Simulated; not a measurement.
Reaction: C2H5O (SMILES [CH2]CO, doublet) → C2H5O (SMILES C[CH]O, doublet)
Each species at its own B3LYP-D3(BJ)/def2-TZVP minimum, one conformer.

Quantity: isomerisation energy (enthalpy at 298 K, B3LYP-D3(BJ) rigid-rotor harmonic-oscillator terms), in kJ/mol. Open shells are spin-unrestricted; no spin-orbit coupling. CBS(X,Y): correlation extrapolated as X^-3, Hartree-Fock from the larger set. A bracket is a step between two methods taken in the basis named. Functionals run without relativity, which enters their misses. '+ core + X2C': CCSD(T) terms for core correlation (cc-pwCVTZ) and scalar relativity (cc-pVTZ-DK).

CCSD(T)/CBS(cc-pVTZ,cc-pVQZ) + [CCSDT(Q) - CCSD(T)]/cc-pVDZ + core + X2C gives -32.0 kJ/mol.

Task: What does PBE/def2-TZVPD give here, and how do the other levels compare?

Result: PBE gives -40.3 kJ/mol, 8.3 kJ/mol below it. Differences of the others: PBE0/def2-TZVPD -4.8; wB97M-V/def2-TZVPD -3.1; CCSD(T)/CBS(cc-pVTZ,cc-pVQZ) + core + X2C 0.2 kJ/mol. Nearer than PBE: PBE0/def2-TZVPD, wB97M-V/def2-TZVPD, CCSD(T)/CBS(cc-pVTZ,cc-pVQZ) + core + X2C.
